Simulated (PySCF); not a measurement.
PySCF input for hydrogen fluoride cation (FH), SMILES F (connectivity only; charge and spin as stated), charge +1, multiplicity 2, PBE0/def2-TZVPD. Geometry: PBE-D3(BJ)/def2-TZVPD. The spin state was assumed, not searched.

```python
import numpy as np
from pyscf import gto, scf, dft, lo
from pyscf.data import radii
from pyscf.prop.polarizability import uks as pol

mol = gto.M(
    atom='''
    F     0.00000000    0.00000000   -0.10263566
    H     0.00000000    0.00000000    0.92372094
    ''',
    basis='def2-TZVPD',
    charge=1,
    spin=1,
    max_memory=1600,
    verbose=4,
)
mf = dft.UKS(mol, xc='pbe0').density_fit(auxbasis='def2-universal-jkfit')
mf.grids.level = 3
mf.conv_tol = 1e-10
mf.max_cycle = 100
mf.kernel()
fine, coarse = mf.grids, dft.Grids(mol).set(level=1).build(with_non0tab=True)
for _ in range(3):  # follow internal instabilities
    mf.grids = coarse
    mo, _, stable, _ = mf.stability(return_status=True, nroots=4)
    mf.grids = fine
    if stable:
        break
    mf.kernel(mf.make_rdm1(mo, mf.mo_occ))
mf.analyze()

# [left out here: the lines that compute and print the populations, bond orders and multipoles]
```

Output:

```
PySCF version 2.14.0

[INPUT] verbose = 4
[INPUT] num. atoms = 2
[INPUT] num. electrons = 9
[INPUT] charge = 1
[INPUT] spin (= nelec alpha-beta = 2S) = 1
[INPUT] symmetry False subgroup None
[INPUT] Mole.unit = angstrom
[INPUT] Symbol           X                Y                Z      unit          X                Y                Z       unit  Magmom
[INPUT]  1 F      0.000000000000   0.000000000000  -0.102635660000 AA    0.000000000000   0.000000000000  -0.193953288014 Bohr   0.0
[INPUT]  2 H      0.000000000000   0.000000000000   0.923720940000 AA    0.000000000000   0.000000000000   1.745579592126 Bohr   0.0

nuclear repulsion = 4.64029256330597
number of shells = 19
number of NR pGTOs = 66
number of NR cGTOs = 49
basis = def2-TZVPD
ecp = {}


[settings echo left out]
init E= -100.246860277101
  alpha nocc = 5  HOMO = -0.503755019665738  LUMO = -0.0245536531660804

WARN: beta  nocc = 4  HOMO -0.503755019665765 >= LUMO -0.503755019665733


WARN: HOMO -0.503755019665738 >= LUMO -0.503755019665733

cycle= 1 E= -99.7648568997269  delta_E= 0.482  |g|= 0.346  |ddm|= 0.596
  alpha nocc = 5  HOMO = -1.1084753126361  LUMO = -0.398977554365736
  beta  nocc = 4  HOMO = -1.07610022400371  LUMO = -0.855994567803393
  HOMO = -1.076100224  LUMO = -0.855994567803  gap/eV = 5.98938
cycle= 2 E= -99.788710133829  delta_E= -0.0239  |g|= 0.286  |ddm|= 0.263
  alpha nocc = 5  HOMO = -0.989277660000269  LUMO = -0.360175614517829
  beta  nocc = 4  HOMO = -0.956822142782329  LUMO = -0.733523873079967
  HOMO = -0.956822142782  LUMO = -0.73352387308  gap/eV = 6.07626
cycle= 3 E= -99.8093969360268  delta_E= -0.0207  |g|= 0.0293  |ddm|= 0.108
  alpha nocc = 5  HOMO = -0.990714242633615  LUMO = -0.348918210162985
  beta  nocc = 4  HOMO = -0.957448947302581  LUMO = -0.729079024439223
  HOMO = -0.957448947303  LUMO = -0.729079024439  gap/eV = 6.21426
cycle= 4 E= -99.8096589211842  delta_E= -0.000262  |g|= 0.00739  |ddm|= 0.0145
[...]
  HOMO = -0.95538403234  LUMO = -0.726283157798  gap/eV = 6.23415
cycle= 26 E= -99.8096791231832  delta_E= -3.36e-09  |g|= 1.8e-05  |ddm|= 0.00107
  alpha nocc = 5  HOMO = -0.989431211288348  LUMO = -0.349791007668735
  beta  nocc = 4  HOMO = -0.955439231636682  LUMO = -0.726229921941808
  HOMO = -0.955439231637  LUMO = -0.726229921942  gap/eV = 6.23710
cycle= 27 E= -99.8096791237451  delta_E= -5.62e-10  |g|= 7.26e-05  |ddm|= 0.00367
  alpha nocc = 5  HOMO = -0.989430651669622  LUMO = -0.34979100924987
  beta  nocc = 4  HOMO = -0.955440564101984  LUMO = -0.72622864495974
  HOMO = -0.955440564102  LUMO = -0.72622864496  gap/eV = 6.23717
cycle= 28 E= -99.809679123699  delta_E= 4.61e-11  |g|= 7.39e-05  |ddm|= 0.000104
  alpha nocc = 5  HOMO = -0.989451495728801  LUMO = -0.349791003379444
  beta  nocc = 4  HOMO = -0.955390869189699  LUMO = -0.726276348548197
  HOMO = -0.95539086919  LUMO = -0.726276348548  gap/eV = 6.23452
cycle= 29 E= -99.8096791238339  delta_E= -1.35e-10  |g|= 2.48e-05  |ddm|= 0.00274
  alpha nocc = 5  HOMO = -0.989455667880044  LUMO = -0.349791002637367
  beta  nocc = 4  HOMO = -0.955380923263959  LUMO = -0.726285894856751
  HOMO = -0.955380923264  LUMO = -0.726285894857  gap/eV = 6.23399
cycle= 30 E= -99.8096791238211  delta_E= 1.28e-11  |g|= 1.5e-05  |ddm|= 0.000139
  alpha nocc = 5  HOMO = -0.989461080863066  LUMO = -0.349791009153002
  beta  nocc = 4  HOMO = -0.955368048907111  LUMO = -0.726298272677894
  HOMO = -0.955368048907  LUMO = -0.726298272678  gap/eV = 6.23331
cycle= 31 E= -99.8096791238488  delta_E= -2.77e-11  |g|= 2.31e-06  |ddm|= 3.23e-05
  alpha nocc = 5  HOMO = -0.989461751441674  LUMO = -0.349790942896924
  beta  nocc = 4  HOMO = -0.955365691686907  LUMO = -0.726300201945023
  HOMO = -0.955365691687  LUMO = -0.726300201945  gap/eV = 6.23319
Extra cycle  E= -99.8096791238505  delta_E= -1.65e-12  |g|= 7.39e-07  |ddm|= 1.21e-06
converged SCF energy = -99.8096791238505  <S^2> = 0.75223577  2S+1 = 2.0022345
uhf_internal: lowest eigs of H = [1.35220173e-05 2.46671151e-01 9.29261901e-01 9.32990435e-01]
<class 'pyscf.df.df_jk.DFUKS'> wavefunction is stable in the internal stability analysis
**** SCF Summaries ****
Total Energy =                         -99.809679123850458
Nuclear Repulsion Energy =               4.640292563305970
One-electron Energy =                 -143.823619392229176
Two-electron Energy =                   39.373647705072742
Two-electron Coulomb Energy =           49.670765430040873
DFT Exchange-Correlation Energy =      -10.297117724968135
HOMO-LUMO gap [eV] =                     6.233189465226774
**** MO energy ****
                             alpha | beta                alpha | beta
MO #1   energy= -25.4203019331733  | -25.3848709989396  occ= 1 | 1
MO #2   energy= -1.81354336925254  | -1.71291473127865  occ= 1 | 1
MO #3   energy= -1.09352483357326  | -1.06108789032567  occ= 1 | 1
MO #4   energy= -1.08962437217217  | -0.955365691686907 occ= 1 | 1
MO #5   energy= -0.989461751441674 | -0.726300201945023 occ= 1 | 0
MO #6   energy= -0.358180484892991 | -0.349790942896924 occ= 0 | 0
MO #7   energy= -0.131708345217633 | -0.120400672775708 occ= 0 | 0
MO #8   energy= -0.126524999456911 | -0.119240078876919 occ= 0 | 0
MO #9   energy= -0.122403577757903 | -0.111722615528867 occ= 0 | 0
MO #10  energy= -0.064957585266519 | -0.0627176686415688 occ= 0 | 0
MO #11  energy= -0.0145802351866258 | -0.0111355245263921 occ= 0 | 0
MO #12  energy= -0.0105412610073492 | -0.0104146472099537 occ= 0 | 0
MO #13  energy= 0.0141371572453296 | 0.0170490035056522 occ= 0 | 0
MO #14  energy= 0.165549548148518  | 0.179027147027421  occ= 0 | 0
MO #15  energy= 0.165596303621281  | 0.182490158932128  occ= 0 | 0
MO #16  energy= 0.203872133694043  | 0.206360635914454  occ= 0 | 0
MO #17  energy= 0.296175356752859  | 0.310268586214469  occ= 0 | 0
MO #18  energy= 0.30919286673964   | 0.31227152867773   occ= 0 | 0
MO #19  energy= 0.34284051939116   | 0.376776297241707  occ= 0 | 0
MO #20  energy= 0.369543522323215  | 0.396089752704458  occ= 0 | 0
MO #21  energy= 0.393735790844809  | 0.397653762468079  occ= 0 | 0
MO #22  energy= 0.549570519983924  | 0.565470090293097  occ= 0 | 0
MO #23  energy= 0.686335133197019  | 0.700551806455877  occ= 0 | 0
MO #24  energy= 1.28611788330843   | 1.297443054386     occ= 0 | 0
MO #25  energy= 1.3007708863177    | 1.29853612711961   occ= 0 | 0
MO #26  energy= 1.47855856571819   | 1.49296051243727   occ= 0 | 0
MO #27  energy= 1.70872223977966   | 1.77603682453616   occ= 0 | 0
MO #28  energy= 1.71076752197907   | 1.78656981242454   occ= 0 | 0
MO #29  energy= 1.91978568334719   | 1.97109520788663   occ= 0 | 0
MO #30  energy= 1.96430185212397   | 1.98004973693621   occ= 0 | 0
MO #31  energy= 2.25993938737581   | 2.26017139636757   occ= 0 | 0
MO #32  energy= 2.51210488623089   | 2.52902761467971   occ= 0 | 0
MO #33  energy= 2.72672270749759   | 2.82332229524577   occ= 0 | 0
MO #34  energy= 2.80034536269415   | 2.86856136750153   occ= 0 | 0
MO #35  energy= 3.27631608941423   | 3.31961413136971   occ= 0 | 0
MO #36  energy= 3.80087123890928   | 3.84199124767753   occ= 0 | 0
MO #37  energy= 6.2778094993565    | 6.33741160340885   occ= 0 | 0
MO #38  energy= 6.28025850986921   | 6.34520965272251   occ= 0 | 0
MO #39  energy= 6.2818722849408    | 6.37501494105888   occ= 0 | 0
MO #40  energy= 6.2826980774712    | 6.37912764269136   occ= 0 | 0
MO #41  energy= 6.42406832011432   | 6.49677532617351   occ= 0 | 0
MO #42  energy= 6.48851316469549   | 6.50220441758796   occ= 0 | 0
MO #43  energy= 6.77065829516404   | 6.80920914143157   occ= 0 | 0
MO #44  energy= 7.80923024427721   | 7.92560457980533   occ= 0 | 0
MO #45  energy= 7.81135246034105   | 7.947773126973     occ= 0 | 0
MO #46  energy= 7.89520058869826   | 7.99231696966187   occ= 0 | 0
MO #47  energy= 7.97544841864175   | 8.01517989325906   occ= 0 | 0
MO #48  energy= 8.40927835346798   | 8.45608896484878   occ= 0 | 0
MO #49  energy= 56.3115052484495   | 56.3446625400336   occ= 0 | 0

To work with the spin densities directly, `use mulliken_meta_spin()` only printing them here.

 ** Mulliken spin pop alpha/beta on meta-lowdin orthogonal AOs **
 ** Mulliken Spin Density (per AO)  **
spin_pop of  0 F 1s       -0.00001
spin_pop of  0 F 2s        0.00728
spin_pop of  0 F 3s        0.00021
spin_pop of  0 F 4s       -0.00009
spin_pop of  0 F 5s       -0.00004
spin_pop of  0 F 6s       -0.00001
spin_pop of  0 F 2px       0.67715
spin_pop of  0 F 2py       0.31094
spin_pop of  0 F 2pz       0.01535
spin_pop of  0 F 3px       0.00557
spin_pop of  0 F 3py       0.00322
spin_pop of  0 F 3pz       0.00083
spin_pop of  0 F 4px      -0.00001
spin_pop of  0 F 4py      -0.00003
spin_pop of  0 F 4pz      -0.00012
spin_pop of  0 F 5px      -0.00000
spin_pop of  0 F 5py      -0.00001
spin_pop of  0 F 5pz      -0.00001
spin_pop of  0 F 3dxy      0.00016
spin_pop of  0 F 3dyz      0.00027
spin_pop of  0 F 3dz^2    -0.00012
spin_pop of  0 F 3dxz      0.00058
spin_pop of  0 F 3dx2-y2    0.00002
spin_pop of  0 F 4dxy      0.00000
spin_pop of  0 F 4dyz      0.00006
spin_pop of  0 F 4dz^2     0.00007
spin_pop of  0 F 4dxz      0.00015
spin_pop of  0 F 4dx2-y2    0.00000
spin_pop of  0 F 5dxy      0.00000
spin_pop of  0 F 5dyz      0.00002
spin_pop of  0 F 5dz^2    -0.00002
spin_pop of  0 F 5dxz      0.00005
spin_pop of  0 F 5dx2-y2    0.00000
spin_pop of  0 F 4f-3      0.00004
spin_pop of  0 F 4f-2      0.00002
spin_pop of  0 F 4f-1     -0.00001
spin_pop of  0 F 4f+0     -0.00009
spin_pop of  0 F 4f+1     -0.00000
spin_pop of  0 F 4f+2      0.00000
spin_pop of  0 F 4f+3      0.00004
spin_pop of  1 H 1s       -0.02257
spin_pop of  1 H 2s       -0.00077
spin_pop of  1 H 3s       -0.00014
spin_pop of  1 H 2px       0.00006
spin_pop of  1 H 2py       0.00001
spin_pop of  1 H 2pz      -0.00002
spin_pop of  1 H 3px       0.00125
spin_pop of  1 H 3py       0.00066
spin_pop of  1 H 3pz       0.00004
 ** Mulliken Spin Density (per atom)  **
spin density of  0 F =      1.02148
spin density of  1 H =     -0.02148
 ** Mulliken pop alpha/beta on meta-lowdin orthogonal AOs **
 ** Mulliken pop       alpha | beta **
pop of  0 F 1s        0.99998 | 0.99999
pop of  0 F 2s        0.94877 | 0.94148
pop of  0 F 3s        0.00044 | 0.00023
pop of  0 F 4s        0.00016 | 0.00025
pop of  0 F 5s        0.00007 | 0.00010
pop of  0 F 6s        0.00002 | 0.00003
pop of  0 F 2px       0.99066 | 0.31352
pop of  0 F 2py       0.99216 | 0.68122
pop of  0 F 2pz       0.85221 | 0.83686
pop of  0 F 3px       0.00641 | 0.00084
pop of  0 F 3py       0.00506 | 0.00183
pop of  0 F 3pz       0.00492 | 0.00409
pop of  0 F 4px       0.00003 | 0.00004
pop of  0 F 4py       0.00006 | 0.00009
pop of  0 F 4pz       0.00071 | 0.00084
pop of  0 F 5px       0.00001 | 0.00001
pop of  0 F 5py       0.00001 | 0.00002
pop of  0 F 5pz       0.00001 | 0.00002
pop of  0 F 3dxy      0.00023 | 0.00007
pop of  0 F 3dyz      0.00086 | 0.00058
pop of  0 F 3dz^2     0.00321 | 0.00333
pop of  0 F 3dxz      0.00084 | 0.00027
pop of  0 F 3dx2-y2    0.00004 | 0.00001
pop of  0 F 4dxy      0.00000 | 0.00000
pop of  0 F 4dyz      0.00025 | 0.00019
pop of  0 F 4dz^2     0.00071 | 0.00063
pop of  0 F 4dxz      0.00024 | 0.00009
pop of  0 F 4dx2-y2    0.00000 | 0.00000
pop of  0 F 5dxy      0.00000 | 0.00000
pop of  0 F 5dyz      0.00008 | 0.00006
pop of  0 F 5dz^2     0.00001 | 0.00003
pop of  0 F 5dxz      0.00008 | 0.00003
pop of  0 F 5dx2-y2    0.00000 | 0.00000
pop of  0 F 4f-3      0.00004 | 0.00000
pop of  0 F 4f-2      0.00002 | 0.00000
pop of  0 F 4f-1      0.00001 | 0.00002
pop of  0 F 4f+0      0.00009 | 0.00018
pop of  0 F 4f+1      0.00000 | 0.00001
pop of  0 F 4f+2      0.00000 | 0.00000
pop of  0 F 4f+3      0.00004 | 0.00000
pop of  1 H 1s        0.17791 | 0.20048
pop of  1 H 2s        0.00552 | 0.00629
pop of  1 H 3s        0.00413 | 0.00427
pop of  1 H 2px       0.00007 | 0.00001
pop of  1 H 2py       0.00003 | 0.00002
pop of  1 H 2pz       0.00070 | 0.00073
pop of  1 H 3px       0.00161 | 0.00037
pop of  1 H 3py       0.00146 | 0.00079
pop of  1 H 3pz       0.00015 | 0.00010
In total             5.00000 | 4.00000
 [note: PySCF takes these on meta-Lowdin orbitals]
 ** Mulliken atomic charges   ( Nelec_alpha | Nelec_beta ) **
charge of  0F =      0.40464  (     4.80842      3.78694 )
charge of  1H =      0.59536  (     0.19158      0.21306 )

WARN: System has nonzero charge 1; the dipole moment is origin-dependent.
Location of origin: [0. 0. 0.]

Dipole moment(X, Y, Z, Debye): -0.00000, -0.00000,  2.39543
Mulliken charges [0.3876 0.6124] spin [ 1.0254 -0.0254]
lowdin charges [0.6386 0.3614] spin [ 1.0023 -0.0023]
meta_lowdin charges [0.4046 0.5954] spin [ 1.0215 -0.0215]
bond order F1-H2: Mayer 0.636, Wiberg (Lowdin) 1.020
dipole / D [-0.     -0.      2.3954] traceless quadrupole (Buckingham) / D A [[-1.1446  0.5431  0.    ]
 [ 0.5431 -1.5767  0.    ]
 [ 0.      0.      2.7213]]
ESP charges [0.4104 0.5896]
Isotropic polarizability 3.07048592223
Polarizability anisotropy 1.52811778105
```

The run converged. The state is ²Π: the single determinant puts the hole in one of the two degenerate π orbitals, which breaks the cylindrical symmetry. The hole's direction in the xy plane is arbitrary, so the split of the populations between 2px and 2py and the xx, yy and xy elements of the quadrupole hold only for this orientation; the energy, atomic charges, dipole and zz element do not depend on it.

Cost: about 4 core-seconds (a rough figure).
